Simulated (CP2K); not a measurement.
**GFN2-xTB run of BSiPH6 (SMILES B[SiH2]P)**

Aim: the vertical ionisation energy of BSiPH6 at GFN2-xTB, from 2 runs. The job is set up through an ASE script.

The calculation is run with CP2K 2026.2.

3 further runs of the same task are left out: 1 that didn't finish, 2 set aside as unsound or not needed.

### 1 The molecule

BSiPH6: 9 atoms, total charge 0, spin state singlet. SMILES: `B[SiH2]P`. The coordinates come from a GFN2-xTB relaxation. This is one conformer, not always the lowest.

Bond lengths: B1–Si2 1.946 Å, Si2–P3 2.278 Å, B1–H4 1.171 Å, B1–H5 1.169 Å, Si2–H6 1.474 Å, Si2–H7 1.477 Å, P3–H8 1.383 Å, P3–H9 1.381 Å. Some angles: B1–Si2–P3 104.2°, B1–Si2–H6 119.6°, B1–Si2–H7 118.8°, P3–Si2–H6 101.9°, P3–Si2–H7 106.9°, Si2–B1–H4 121.9°, Si2–B1–H5 121.0°, Si2–P3–H8 94.9°, Si2–P3–H9 94.5°, H6–Si2–H7 103.6°.

### 2 Energy and gradient at GFN2-xTB

job.py reads:

```python
import numpy as np
from ase import Atoms
from ase.calculators.cp2k import CP2K

atoms = Atoms(['B', 'Si', 'P', 'H', 'H', 'H', 'H', 'H', 'H'],
              positions=[(-1.030040, 0.548650, -1.295510),
                         (0.507190, 0.499330, -0.103120),
                         (-0.166410, -0.829550, 1.620720),
                         (-1.179740, -0.243780, -2.144330),
                         (-1.884140, 1.333090, -1.145100),
                         (0.920230, 1.725510, 0.603070),
                         (1.779170, -0.058840, -0.604850),
                         (-0.046180, -2.011960, 0.912860),
                         (1.099920, -0.962440, 2.156260)])
atoms.set_cell([13.7, 13.7, 14.3])
atoms.center()
inp = """
&FORCE_EVAL
  METHOD Quickstep
  &DFT
    &QS
      METHOD XTB
      EPS_DEFAULT 1.0E-10
      &XTB
        GFN_TYPE TBLITE
        &TBLITE
          METHOD GFN2
        &END TBLITE
        CHECK_ATOMIC_CHARGES F
      &END XTB
    &END QS
    &POISSON
      PERIODIC NONE
      POISSON_SOLVER ANALYTIC
    &END POISSON
    &SCF
      SCF_GUESS ATOMIC
      EPS_SCF 1.0E-07
      MAX_SCF 150
      ADDED_MOS 4
      &DIAGONALIZATION
        ALGORITHM STANDARD
      &END DIAGONALIZATION
      &MIXING
        METHOD DIRECT_P_MIXING
        ALPHA 0.4
      &END MIXING
      &SMEAR ON
        METHOD FERMI_DIRAC
        ELECTRONIC_TEMPERATURE [K] 300
      &END SMEAR
    &END SCF
    &PRINT
      &MOMENTS
        PERIODIC F
        REFERENCE COM
        MAX_MOMENT 1
      &END MOMENTS
      &MO ON
        ENERGIES T
        OCCUPATION_NUMBERS T
        NDIGITS 6
        &EACH
          QS_SCF 0
        &END EACH
        ADD_LAST NUMERIC
      &END MO
      &HIRSHFELD OFF
      &END HIRSHFELD
    &END PRINT
  &END DFT
  &SUBSYS
  &END SUBSYS
&END FORCE_EVAL
"""
calc = CP2K(command="cp2k.psmp -s", label="run", inp=inp, basis_set=None, basis_set_file=None, potential_file=None, pseudo_potential=None, xc=None, cutoff=None, max_scf=None, charge=None, uks=False,
            force_eval_method=None, print_level="LOW", poisson_solver=None, stress_tensor=False)
atoms.calc = calc
e = atoms.get_potential_energy()
f = atoms.get_forces()
print(f"energy = {e:.6f} eV")
print("forces (eV/angstrom):")
for s, v in zip(atoms.get_chemical_symbols(), f):
    print(f"{s:2s} {v[0]:10.5f} {v[1]:10.5f} {v[2]:10.5f}")
```

Command:

```console
OMP_NUM_THREADS=1 python job.py
```

The program printed:

```text
energy = -231.385257 eV
forces (eV/angstrom):
B     0.00061   -0.02013   -0.00892
Si   -0.00210    0.00151    0.00617
P     0.00562    0.00287   -0.00077
H     0.00663    0.01204    0.01179
H    -0.00500    0.00307   -0.00507
H    -0.00245    0.00140   -0.00060
H     0.00139    0.00254    0.00117
H    -0.01136    0.00413    0.00325
H     0.00666   -0.00743   -0.00703
```

run.out:

```text
CP2K| version string:                                       CP2K version 2026.2
 CP2K| Input file name                                                   run.inp

[... 19 lines left out ...]
 *** WARNING in qs_kind_types.F:2330 :: Information provided in the input ***
[... 65 lines left out ...]
  Step     Update method      Time    Convergence         Total energy    Change
[... 24 lines left out ...]
  Repulsive potential energy:                                   0.07540675195677
[... 2 lines left out ...]
  Non-self consistent dispersion energy:                        0.00000409644579
[... 4 lines left out ...]
  Total energy:                                                -8.50325211330269
[... 3 lines left out ...]
 TB_DIPOLE| Ref. Point [Bohr]      13.01018534      13.06694910      14.32353810
[... 2 lines left out ...]
 TB_DIPOLE| Derivative [a.u.]       0.00000000       0.00000000       0.00000000
[... 39 lines left out ...]
 -------------------------------------------------------------------------------
```

Run time: 1.5 s. Hardware: 1 thread of Arm Neoverse N1, shared host; peak memory 0.14 GiB.

### 3 The doublet cation

cp2k_ase.py reads:

```python
import numpy as np
from ase import Atoms
from ase.calculators.cp2k import CP2K

atoms = Atoms(['B', 'Si', 'P', 'H', 'H', 'H', 'H', 'H', 'H'],
              positions=[(-1.030040, 0.548650, -1.295510),
                         (0.507190, 0.499330, -0.103120),
                         (-0.166410, -0.829550, 1.620720),
                         (-1.179740, -0.243780, -2.144330),
                         (-1.884140, 1.333090, -1.145100),
                         (0.920230, 1.725510, 0.603070),
                         (1.779170, -0.058840, -0.604850),
                         (-0.046180, -2.011960, 0.912860),
                         (1.099920, -0.962440, 2.156260)])
atoms.set_cell([13.7, 13.7, 14.3])
atoms.center()
cp2k_input = """
&FORCE_EVAL
  METHOD QS
  &DFT
    CHARGE 1
    MULTIPLICITY 2
    LSD T
    &QS
      METHOD XTB
      EPS_DEFAULT 1.0E-10
      &XTB
        GFN_TYPE TBLITE
        &TBLITE
          METHOD GFN2
        &END TBLITE
        CHECK_ATOMIC_CHARGES F
      &END XTB
    &END QS
    &POISSON
      PERIODIC NONE
      POISSON_SOLVER ANALYTIC
    &END POISSON
    &SCF
      SCF_GUESS ATOMIC
      EPS_SCF 1.0E-07
      MAX_SCF 150
      ADDED_MOS 2
      &DIAGONALIZATION
        ALGORITHM STANDARD
      &END DIAGONALIZATION
      &MIXING
        METHOD DIRECT_P_MIXING
        ALPHA 0.4
      &END MIXING
    &END SCF
    &PRINT
      &MOMENTS
        PERIODIC F
        REFERENCE COM
        MAX_MOMENT 1
      &END MOMENTS
      &MO ON
        ENERGIES T
        OCCUPATION_NUMBERS T
        NDIGITS 6
        &EACH
          QS_SCF 0
        &END EACH
        ADD_LAST NUMERIC
      &END MO
      &HIRSHFELD OFF
      &END HIRSHFELD
    &END PRINT
  &END DFT
  &SUBSYS
  &END SUBSYS
&END FORCE_EVAL
"""
cp2k = CP2K(command="cp2k.psmp -s", label="job", inp=cp2k_input, basis_set=None, basis_set_file=None, potential_file=None, pseudo_potential=None, xc=None, cutoff=None, max_scf=None, charge=None, uks=False,
            force_eval_method=None, print_level="LOW", poisson_solver=None, stress_tensor=False)
atoms.calc = cp2k
e = atoms.get_potential_energy()
f = atoms.get_forces()
print(f"energy = {e:.6f} eV")
print("forces (eV/angstrom):")
for s, v in zip(atoms.get_chemical_symbols(), f):
    print(f"{s:2s} {v[0]:10.5f} {v[1]:10.5f} {v[2]:10.5f}")
```

Command:

```console
OMP_NUM_THREADS=1 python cp2k_ase.py
```

The program printed:

```text
energy = -218.506920 eV
forces (eV/angstrom):
B    -0.75192   -0.26247   -0.21414
Si    0.78469    1.16445   -0.78265
P    -0.27928   -0.46507    0.43741
H     0.13669    0.06861    0.03752
H     0.15113    0.04793    0.02222
H    -0.03523   -0.06109    0.07453
H    -0.00879   -0.10074    0.08956
H    -0.18879   -0.36072    0.05464
H     0.19151   -0.03089    0.28091
```

job.out:

```text
CP2K| version string:                                       CP2K version 2026.2
 CP2K| Input file name                                                   job.inp

[... 19 lines left out ...]
 *** WARNING in qs_kind_types.F:2330 :: Information provided in the input ***
[... 73 lines left out ...]
  Step     Update method      Time    Convergence         Total energy    Change
[... 30 lines left out ...]
  Repulsive potential energy:                                   0.07540675195677
[... 2 lines left out ...]
  Non-self consistent dispersion energy:                        0.00000409644579
[... 4 lines left out ...]
  Total energy:                                                -8.02998189192266
[... 3 lines left out ...]
 TB_DIPOLE| Ref. Point [Bohr]      13.01018534      13.06694910      14.32353810
[... 2 lines left out ...]
 TB_DIPOLE| Derivative [a.u.]       0.00000000       0.00000000       0.00000000
[... 49 lines left out ...]
 -------------------------------------------------------------------------------
```

Wall time 1.6 s (1 thread of Arm Neoverse N1, shared host); peak memory 0.14 GiB.

### 4 Results

At GFN2-xTB:

| quantity | value |
| --- | --- |
| singlet BSiPH6: total energy | -8.50325 Eh |
| singlet BSiPH6: dipole moment (from atomic charges alone) | 2.44 D |
| singlet BSiPH6: HOMO energy | -10.17 eV |
| singlet BSiPH6: LUMO energy | -8.05 eV |
| singlet BSiPH6: HOMO–LUMO gap | 2.12 eV |
| doublet cation: total energy | -8.02998 Eh |
| doublet cation: HOMO energy (highest over α and β) | -16.00 eV |
| doublet cation: LUMO energy (lowest over α and β) | -15.62 eV |
| vertical ionisation energy (to the doublet cation) | 12.878 eV |

The vertical ionisation energy comes to 12.88 eV (297 kcal/mol). xTB total energies overstate such differences by several eV unless an empirical shift is taken off; none is applied here. The dipole (singlet BSiPH6) comes from point charges on the atoms alone, without atomic dipoles, so it is partial.
